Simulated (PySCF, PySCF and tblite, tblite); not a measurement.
**C₃H₃ClO₂: a path driven as rotation about a bond, and NMR exchange**

Aim: the barrier and rate of rotation about a bond in C₃H₃ClO₂ (`O=C/C(Cl)=C/O`), and what it does to NMR lines.

Computed with tblite 0.8.0 (tight binding) and PySCF 2.14.0 (DFT, with response routines of our own); each step states its level. Atoms count from 0 throughout.

### 1 The molecule as given

9 atoms, charge 0, multiplicity 1; geometry from: force field or distance geometry start.

Bonds of the start (Å): C1–C2 1.47, C1–H6 1.11, C2–C4 1.34, C2–Cl3 1.73, C4–H7 1.08, C4–O5 1.38, O0–C1 1.23, O5–H8 0.97.

### 2 GFN2-xTB relaxation, start minimum

What the job is given:

```
{"job": {"xc": "GFN2-xTB", "basis": "xTB", "kind": "relax"}, "charge": 0, "multiplicity": 1}
O      2.168200    -0.708400    -0.450000
C      1.566100     0.248500     0.045800
C      0.104200     0.331500     0.167100
Cl    -0.555900     1.752900     0.895300
C     -0.683200    -0.651500    -0.294000
O     -2.059400    -0.674200    -0.258400
H      2.125000     1.107700     0.463600
H     -0.291600    -1.544000    -0.767600
H     -2.359800     0.143400     0.173000
```

Run with:

```console
OMP_NUM_THREADS=1 python ens_run.py task.json out
```

This one command runs the whole study; its stages follow in the order run.

Output:

```text
step      E/eV     max force
  0    -560.21622    2.194
  1    -560.27495    2.574
  2    -560.31796    0.434
  3    -560.32167    0.219
  4    -560.32348    0.136
  5    -560.32503    0.118
  6    -560.32601    0.079
  7    -560.32658    0.075
  8    -560.32703    0.069
  9    -560.32737    0.065
 10    -560.32761    0.048
 11    -560.32781    0.042
 12    -560.32801    0.043
 13    -560.32816    0.041
 14    -560.32828    0.033
 15    -560.32838    0.030
 16    -560.32848    0.032
 17    -560.32856    0.026
 18    -560.32861    0.025
 19    -560.32864    0.025
 20    -560.32868    0.024
 21    -560.32871    0.018
 22    -560.32873    0.016
 23    -560.32875    0.011
 24    -560.32876    0.012
 25    -560.32877    0.010
 26    -560.32878    0.009
 27    -560.32878    0.011
 28    -560.32879    0.010
 29    -560.32880    0.009
 30    -560.32880    0.005
 31    -560.32880    0.001
```

Gain 0.113 eV; displacement 0.03 Å root mean square.

### 3 Relaxed scan, rotation

What the job is given:

```
{"job": {"xc": "GFN2-xTB", "basis": "xTB", "coordinate": [["t", [2, 4, 5, 8], 0.5], ["t", [7, 4, 5, 8], 0.5]], "kind": "drive"}, "charge": 0, "multiplicity": 1}
O      2.164090    -0.690870    -0.442501
C      1.563436     0.233115     0.046623
C      0.116513     0.306169     0.145566
Cl    -0.577165     1.728989     0.888372
C     -0.706194    -0.661721    -0.304567
O     -2.023934    -0.649376    -0.241771
H      2.087267     1.111554     0.464577
H     -0.286703    -1.546260    -0.765841
H     -2.323749     0.174394     0.184362
```

Output:

```text
point  coordinate     E/eV
  0    104.400     -560.29607
  1    119.000     -560.20664
  2    133.800     -560.08193
  3    148.900     -559.95234
  4    164.400     -559.85204
  5    179.900     -559.81090
  6    195.400     -559.83528
  7    210.700     -559.90205
  8    225.600     -559.97977
  9    240.500     -560.04579
 10    255.200     -560.08816
 11    270.000     -560.10177
```

The highest point is number 5, 11.2 kcal/mol above the first.

### 4 Nudged elastic band, leg 1

Changed since step 3:

```diff
@@ -1,2 +1,2 @@
-{"job": {"xc": "GFN2-xTB", "basis": "xTB", "coordinate": [["t", [2, 4, 5, 8], 0.5], ["t", [7, 4, 5, 8], 0.5]], "kind": "drive"}, "charge": 0, "multiplicity": 1}
+{"job": {"xc": "GFN2-xTB", "basis": "xTB", "kind": "neb"}, "charge": 0, "multiplicity": 1}
 O      2.164090    -0.690870    -0.442501
```

Output:

```text
image   E - E0 / eV
  0       0.0000
  1       0.0702
  2       0.3283
  3       0.5181
  4       0.4170
  5       0.2717
  6       0.2259
```

The highest point is number 3, 11.9 kcal/mol above the first.

### 5 Saddle search, leg 1

What the job is given:

```
{"job": {"xc": "GFN2-xTB", "basis": "xTB", "kind": "saddle"}, "charge": 0, "multiplicity": 1}
O      2.107169    -0.654984    -0.605028
C      1.592412     0.239170     0.011127
C      0.150979     0.348823     0.270177
Cl    -0.369803     1.743464     1.146712
C     -0.720718    -0.581067    -0.148719
O     -2.042688    -0.581982     0.132118
H      2.178581     1.071177     0.438237
H     -0.332456    -1.438817    -0.693950
H     -2.563475    -0.145783    -0.550673
```

Output:

```text
step      E/eV     max force
  0    -559.81073   0.0349
  1    -559.81090   0.0041
  2    -559.81090   0.0000
lowest wavenumbers (cm-1): -599.7 129.1 158.4 219.7 229.5 419.3
```

Point group C1; 1 imaginary mode, 600i cm⁻¹, carried by H8. Steps downhill from it reached both ends.

### 6 DFT refinement, start: B3LYP-D3(BJ)/def2-SVP

What the job is given:

```
{"job": {"xc": "B3LYP", "basis": "def2-SVP", "kind": "refine"}, "charge": 0, "multiplicity": 1}
O      2.164090    -0.690870    -0.442501
C      1.563436     0.233115     0.046623
C      0.116513     0.306169     0.145566
Cl    -0.577165     1.728989     0.888372
C     -0.706194    -0.661721    -0.304567
O     -2.023934    -0.649376    -0.241771
H      2.087267     1.111554     0.464577
H     -0.286703    -1.546260    -0.765841
H     -2.323749     0.174394     0.184362
```

Output:

```text
step      E/eV     max force
  0    -19767.00590   0.6690
  1    -19767.02479   0.0824
  2    -19767.02509   0.0110
```

Run time: 16 s. Hardware: 1 thread of Intel Xeon Platinum 8488C, shared host; peak memory 0.52 GiB.

Relaxing gained 0.019 eV and moved the atoms by 0.02 Å on average (rms).

**DFT refinement, saddle of leg 1: B3LYP-D3(BJ)/def2-SVP**

What the job is given:

```
{"job": {"xc": "B3LYP", "basis": "def2-SVP", "kind": "refine"}, "charge": 0, "multiplicity": 1}
O      2.095610    -0.655970    -0.611485
C      1.589400     0.239457     0.010803
C      0.149590     0.351649     0.277175
Cl    -0.367423     1.746766     1.153621
C     -0.719940    -0.578857    -0.144798
O     -2.043163    -0.580617     0.129811
H      2.183062     1.068045     0.434627
H     -0.327103    -1.436351    -0.687704
H     -2.560033    -0.154122    -0.562051
```

Output:

```text
step      E/eV     max force
  0    -19766.51389   0.6799
  1    -19766.53215   0.0808
  2    -19766.53236   0.0061
```

It took 17 s on 1 thread of Intel Xeon Platinum 8488C, shared host; peak memory 0.52 GiB.

Relaxing gained 0.018 eV and moved the atoms by 0.02 Å on average (rms).

DFT refinement, end: B3LYP-D3(BJ)/def2-SVP:

What the job is given:

```
{"job": {"xc": "B3LYP", "basis": "def2-SVP", "kind": "refine"}, "charge": 0, "multiplicity": 1}
O      2.030987    -0.702879    -0.629500
C      1.603801     0.208305     0.035981
C      0.189111     0.442882     0.295586
Cl    -0.227927     1.800825     1.278650
C     -0.752655    -0.373627    -0.214607
O     -2.062160    -0.214747    -0.013503
H      2.271211     0.948602     0.508766
H     -0.405926    -1.203057    -0.822093
H     -2.578507    -0.898124    -0.456385
```

Output:

```text
step      E/eV     max force
  0    -19766.81651   0.6606
  1    -19766.83596   0.0657
  2    -19766.83623   0.0182
  3    -19766.83624   0.0035
```

Wall time 22 s (1 thread of Intel Xeon Platinum 8488C, shared host); peak memory 0.52 GiB.

The energy fell by 0.020 eV, and the atoms moved 0.02 Å (root mean square).

### 7 Shieldings, start: B3LYP/pcSseg-1

What the job is given:

```
{"job": {"kind": "nmr", "xc": "B3LYP", "basis": "pcSseg-1", "pop": false}, "charge": 0, "multiplicity": 1}
O      2.160119    -0.705429    -0.451248
C      1.574508     0.231756     0.045372
C      0.110646     0.316720     0.151053
Cl    -0.594622     1.744243     0.896371
C     -0.711607    -0.659905    -0.302953
O     -2.036070    -0.658085    -0.245308
H      2.114124     1.116172     0.467089
H     -0.276021    -1.548832    -0.766779
H     -2.327518     0.169355     0.181224
```

Output:

```text
coarse grid: 8920 points
cycle   1  E = -726.4778848529  dE =  1.012e+00  |g| = 9.772e-01  |ddm| = 2.878e+00
cycle   2  E = -725.5845146268  dE =  8.934e-01  |g| = 2.283e+00  |ddm| = 4.273e+00
cycle   3  E = -726.6449517033  dE = -1.060e+00  |g| = 2.530e-01  |ddm| = 3.683e+00
cycle   4  E = -726.6545012065  dE = -9.550e-03  |g| = 1.501e-01  |ddm| = 3.167e-01
cycle   5  E = -726.6582497245  dE = -3.749e-03  |g| = 3.165e-02  |ddm| = 1.097e-01
cycle   6  E = -726.6584383039  dE = -1.886e-04  |g| = 1.231e-02  |ddm| = 3.576e-02
cycle   7  E = -726.6584676927  dE = -2.939e-05  |g| = 4.606e-03  |ddm| = 1.363e-02
cycle   8  E = -726.6584722779  dE = -4.585e-06  |g| = 1.153e-03  |ddm| = 4.238e-03
final grid: 83904 points
cycle   9  E = -726.7181360598  dE = -1.539e-05  |g| = 6.107e-03  |ddm| = 1.350e-02
cycle  10  E = -726.7181098145  dE =  2.625e-05  |g| = 1.298e-02  |ddm| = 1.627e-02
cycle  11  E = -726.7181435652  dE = -3.375e-05  |g| = 1.298e-03  |ddm| = 1.235e-02
cycle  12  E = -726.7181439111  dE = -3.458e-07  |g| = 2.405e-04  |ddm| = 1.469e-03
cycle  13  E = -726.7181439229  dE = -1.185e-08  |g| = 9.764e-05  |ddm| = 3.104e-04
cycle  14  E = -726.7181439250  dE = -2.075e-09  |g| = 3.643e-05  |ddm| = 1.129e-04
cycle  15  E = -726.7181439253  dE = -2.792e-10  |g| = 1.560e-05  |ddm| = 4.495e-05
converged SCF energy = -726.7181439253

GIAO shielding tensors (ppm)
atom      isotropic    diamagn.    paramagn.     s11        s22        s33       span
  0 O     -288.220     401.196    -689.416   -834.684   -383.818    353.841   1188.525
  1 C       -9.204     242.726    -251.929    -98.192     -3.256     73.838    172.030
  2 C       55.596     261.586    -205.989    -21.200     93.549     94.440    115.639
  3 Cl     831.932    1148.283    -316.351    638.598    856.542   1000.656    362.058
  4 C       20.383     250.784    -230.401    -78.408     22.213    117.346    195.754
  5 O      178.444     388.143    -209.700     93.708    151.899    289.724    196.016
  6 H       22.206      26.876      -4.670     19.680     21.524     25.414      5.734
  7 H       23.625      29.833      -6.209     20.845     24.005     26.025      5.180
  8 H       25.592      31.952      -6.360     17.130     27.640     32.007     14.877
```

Wall time 9.4 s (1 thread of Intel Xeon Platinum 8488C, shared host); peak memory 0.6 GiB.

In short: HOMO -7.21 eV, LUMO -2.09 eV; dipole 2.40 D.

### 8 Shieldings, saddle of leg 1: B3LYP/pcSseg-1

What the job is given:

```
{"job": {"kind": "nmr", "xc": "B3LYP", "basis": "pcSseg-1", "pop": false}, "charge": 0, "multiplicity": 1}
O      2.098811    -0.672113    -0.605999
C      1.597475     0.239881     0.007914
C      0.140728     0.351996     0.280368
Cl    -0.383796     1.753551     1.168620
C     -0.728076    -0.586768    -0.144214
O     -2.050855    -0.586205     0.132632
H      2.201507     1.084391     0.422523
H     -0.320683    -1.443314    -0.697789
H     -2.555109    -0.141418    -0.564056
```

Output:

```text
coarse grid: 8920 points
cycle   1  E = -726.4546879844  dE =  1.001e+00  |g| = 9.978e-01  |ddm| = 2.883e+00
cycle   2  E = -725.6713983842  dE =  7.833e-01  |g| = 2.194e+00  |ddm| = 3.724e+00
cycle   3  E = -726.6267511939  dE = -9.554e-01  |g| = 2.674e-01  |ddm| = 3.104e+00
cycle   4  E = -726.6380821657  dE = -1.133e-02  |g| = 1.353e-01  |ddm| = 3.196e-01
cycle   5  E = -726.6411056865  dE = -3.024e-03  |g| = 2.336e-02  |ddm| = 1.077e-01
cycle   6  E = -726.6412209579  dE = -1.153e-04  |g| = 6.240e-03  |ddm| = 2.545e-02
cycle   7  E = -726.6412276084  dE = -6.651e-06  |g| = 2.471e-03  |ddm| = 7.395e-03
final grid: 83904 points
cycle   8  E = -726.7018724043  dE = -1.178e-05  |g| = 7.913e-03  |ddm| = 1.537e-02
cycle   9  E = -726.7018306274  dE =  4.178e-05  |g| = 1.633e-02  |ddm| = 2.201e-02
cycle  10  E = -726.7018854249  dE = -5.480e-05  |g| = 1.970e-03  |ddm| = 1.543e-02
cycle  11  E = -726.7018862174  dE = -7.925e-07  |g| = 1.651e-04  |ddm| = 1.933e-03
cycle  12  E = -726.7018862212  dE = -3.802e-09  |g| = 1.057e-04  |ddm| = 2.395e-04
cycle  13  E = -726.7018862230  dE = -1.873e-09  |g| = 2.434e-05  |ddm| = 9.443e-05
cycle  14  E = -726.7018862232  dE = -1.046e-10  |g| = 9.663e-06  |ddm| = 3.134e-05
converged SCF energy = -726.7018862232

GIAO shielding tensors (ppm)
atom      isotropic    diamagn.    paramagn.     s11        s22        s33       span
  0 O     -322.642     401.362    -724.003   -904.694   -413.508    350.277   1254.970
  1 C      -13.504     243.306    -256.810   -102.310     -8.182     69.980    172.290
  2 C       39.804     260.320    -220.516    -54.335     76.225     97.521    151.856
  3 Cl     759.382    1147.300    -387.918    544.999    779.565    953.582    408.583
  4 C       17.358     248.959    -231.601    -79.229     27.361    103.942    183.170
  5 O      236.239     386.692    -150.452    153.235    191.642    363.841    210.606
  6 H       22.113      26.737      -4.624     19.825     21.287     25.225      5.400
  7 H       23.496      30.443      -6.946     20.138     24.097     26.254      6.116
  8 H       29.357      29.993      -0.637     22.075     25.077     40.918     18.843
```

Run time: 11 s. Hardware: 1 thread of Intel Xeon Platinum 8488C, shared host; peak memory 0.6 GiB.

This run: HOMO -7.51 eV, LUMO -2.39 eV; dipole 2.29 D.

### 9 Shieldings, end: B3LYP/pcSseg-1

What the job is given:

```
{"job": {"kind": "nmr", "xc": "B3LYP", "basis": "pcSseg-1", "pop": false}, "charge": 0, "multiplicity": 1}
O      2.024592    -0.714140    -0.640210
C      1.609296     0.204672     0.032926
C      0.180370     0.451824     0.303109
Cl    -0.235775     1.821917     1.292964
C     -0.760965    -0.370369    -0.210530
O     -2.071528    -0.214566    -0.012751
H      2.293687     0.949364     0.509336
H     -0.410868    -1.209037    -0.823065
H     -2.560874    -0.911484    -0.468884
```

Output:

```text
coarse grid: 8920 points
cycle   1  E = -726.4720283672  dE =  1.012e+00  |g| = 9.737e-01  |ddm| = 2.920e+00
cycle   2  E = -725.7071389359  dE =  7.649e-01  |g| = 2.155e+00  |ddm| = 3.831e+00
cycle   3  E = -726.6377646285  dE = -9.306e-01  |g| = 2.601e-01  |ddm| = 3.191e+00
cycle   4  E = -726.6484282601  dE = -1.066e-02  |g| = 1.398e-01  |ddm| = 3.323e-01
cycle   5  E = -726.6516857249  dE = -3.257e-03  |g| = 2.795e-02  |ddm| = 1.059e-01
cycle   6  E = -726.6518340294  dE = -1.483e-04  |g| = 1.053e-02  |ddm| = 3.140e-02
cycle   7  E = -726.6518554050  dE = -2.138e-05  |g| = 4.157e-03  |ddm| = 1.231e-02
cycle   8  E = -726.6518591402  dE = -3.735e-06  |g| = 1.073e-03  |ddm| = 3.884e-03
final grid: 83904 points
cycle   9  E = -726.7126202842  dE = -1.651e-05  |g| = 5.560e-03  |ddm| = 1.488e-02
cycle  10  E = -726.7125999840  dE =  2.030e-05  |g| = 1.139e-02  |ddm| = 1.468e-02
cycle  11  E = -726.7126266141  dE = -2.663e-05  |g| = 1.364e-03  |ddm| = 1.101e-02
cycle  12  E = -726.7126269707  dE = -3.566e-07  |g| = 2.523e-04  |ddm| = 1.457e-03
cycle  13  E = -726.7126269842  dE = -1.353e-08  |g| = 9.974e-05  |ddm| = 3.467e-04
cycle  14  E = -726.7126269863  dE = -2.103e-09  |g| = 3.203e-05  |ddm| = 1.013e-04
cycle  15  E = -726.7126269865  dE = -2.242e-10  |g| = 1.272e-05  |ddm| = 4.105e-05
converged SCF energy = -726.7126269865

GIAO shielding tensors (ppm)
atom      isotropic    diamagn.    paramagn.     s11        s22        s33       span
  0 O     -285.031     402.321    -687.352   -826.623   -380.385    351.915   1178.538
  1 C      -13.107     242.606    -255.713    -99.248    -11.352     71.279    170.527
  2 C       55.627     258.346    -202.719    -21.085     83.201    104.766    125.851
  3 Cl     783.645    1146.900    -363.254    582.292    791.131    977.514    395.222
  4 C       22.278     252.322    -230.043    -69.673     23.495    113.013    182.686
  5 O      185.227     384.991    -199.764     88.457    181.940    285.283    196.825
  6 H       22.233      26.657      -4.424     19.990     21.357     25.352      5.362
  7 H       23.529      31.538      -8.009     20.432     23.838     26.317      5.885
  8 H       26.611      29.042      -2.431     19.806     24.501     35.525     15.719
```

Wall time 10 s (1 thread of Intel Xeon Platinum 8488C, shared host); peak memory 0.6 GiB.

In short: HOMO -6.97 eV, LUMO -1.99 eV; dipole 2.98 D.

### 10 The path in numbers

What the job is given:

```
{"job": {"smiles": "O=CC(Cl)=CO", "charge": 0, "mult": 1, "motion": "rotation", "what": "enol ether", "atoms": [4, 5], "drives": [{"terms": [["t", [2, 4, 5, 8], 0.5], ["t", [7, 4, 5, 8], 0.5]], "by": 180, "n": 12}], "study": "path", "level": {"kind": "nmr", "xc": "B3LYP", "basis": "pcSseg-1"}, "fields": [60, 80, 90], "first": 3, "seed": 732, "refine": {"xc": "B3LYP", "basis": "def2-SVP"}, "kind": "path"}, "charge": 0, "multiplicity": 1}
O      2.164090    -0.690870    -0.442501
C      1.563436     0.233115     0.046623
C      0.116513     0.306169     0.145566
Cl    -0.577165     1.728989     0.888372
C     -0.706194    -0.661721    -0.304567
O     -2.023934    -0.649376    -0.241771
H      2.087267     1.111554     0.464577
H     -0.286703    -1.546260    -0.765841
H     -2.323749     0.174394     0.184362
```

Output:

```text
stationary points (kcal/mol above the start)
  n  kind          group   xTB      DFT    lowest mode
  0  minimum      Cs       0.00     0.00     155.4
  1  saddle       C1      11.94    10.37    -599.7
  2  minimum      Cs       5.21     3.73     154.4

GFN2-xTB energies: T/K, barrier G, reaction G (kcal/mol), k forward, k back (1/s)
 150.00    10.80     5.09    0.00115   3.02e+04
 200.00    10.79     5.07       13.6   4.76e+06
 250.00    10.78     5.05   3.92e+03   1.02e+08
 298.15    10.78     5.02   1.55e+05   7.47e+08
 350.00    10.79     4.99   2.66e+06   3.48e+09
 400.00    10.81     4.96   2.07e+07   1.06e+10
 500.00    10.87     4.89   3.71e+08   5.07e+10

B3LYP-D3(BJ)/def2-SVP energies: T/K, barrier G, reaction G (kcal/mol), k forward, k back (1/s)
 150.00    10.22     4.24    0.00806   1.21e+04
 200.00    10.21     4.22       58.5   2.39e+06
 250.00    10.20     4.20   1.26e+04   5.88e+07
 298.15    10.20     4.17   4.13e+05   4.71e+08
 350.00    10.21     4.14   6.13e+06   2.35e+09
 400.00    10.23     4.10    4.3e+07   7.52e+09
 500.00    10.29     4.03   6.66e+08   3.85e+10

B3LYP/pcSseg-1 + D3(BJ) energies: T/K, barrier G, reaction G (kcal/mol), k forward, k back (1/s)
 150.00     9.23     3.61      0.224   4.12e+04
 200.00     9.22     3.60        708   6.02e+06
 250.00     9.21     3.57   9.25e+04   1.23e+08
 298.15     9.21     3.55    2.2e+06   8.74e+08
 350.00     9.22     3.51   2.55e+07   3.99e+09
 400.00     9.24     3.48   1.49e+08   1.19e+10
 500.00     9.29     3.41    1.8e+09   5.57e+10
```

Barriers by level (kcal/mol; entropies in cal/(mol K)). Zero-point and thermal terms come from xTB in every row. ΔG‡ leaves symmetry out; the rate counts equivalent paths (a factor of 2); effective ΔG‡, where given, is the barrier that would give that rate by Eyring's equation alone:

```
                  level    ΔE‡  with zero-point    ΔH‡  ΔS‡  ΔG‡ (298 K)  ΔE of reaction  k at 298 K (1/s)  effective ΔG‡
               GFN2-xTB  11.94            10.84  10.80  0.0        10.78            5.21           1.6e+05          10.37
  B3LYP-D3(BJ)/def2-SVP  11.36            10.26  10.21  0.0        10.20            4.36           4.1e+05           9.79
B3LYP/pcSseg-1 + D3(BJ)  10.37             9.27   9.22  0.0         9.21            3.73           2.2e+06           8.80
```

Sites that the driver pairs across this motion, and where their lines would merge (no couplings; faster rotations or exchange between molecules can average them sooner):

```
nucleus        sites: shielding (ppm)  proton frequency (MHz)  spread (Hz)  coalescence (K)  lines at 298 K
     ¹H    H8: 25.59; H8 (end): 26.61                      90           92        not given               –
    ¹³C     C1: -9.2; C1 (end): -13.1                      90           88        not given               –
    ¹⁷O    O5: 178.4; O5 (end): 185.2                      90           83        not given               –
    ¹³C      C4: 20.4; C4 (end): 22.3                      90           43        not given               –
    ¹⁷O  O0: -288.2; O0 (end): -285.0                      90           39        not given               –
     ¹H    H7: 23.62; H7 (end): 23.53                      90            9        not given               –
```

A dash: the driver gave no coalescence for this row (it judged the minor form too scarce).

Rows that set an atom against itself at the end compare its shielding in the two forms.

Lines of quadrupolar nuclei are broad, so their coalescence could hardly be seen.

### 11 What came out

| quantity | value |
| --- | --- |
| barrier (B3LYP/pcSseg-1 + D3(BJ)) | ΔE‡ 10.4, ΔG‡(298 K) 9.2 kcal/mol |
| barrier (GFN2-xTB) | ΔE‡ 11.9 kcal/mol |
| rate at 298 K | 2.2e+06 s⁻¹ |
| end of the path | 3.7 kcal/mol from the start |

What this shows: DFT puts the top 10.4 kcal/mol above the start (xTB: 11.9); the rate from the DFT barrier is 2.2e+06 s⁻¹ at 298 K. An error of 1.4 kcal/mol changes that rate tenfold.
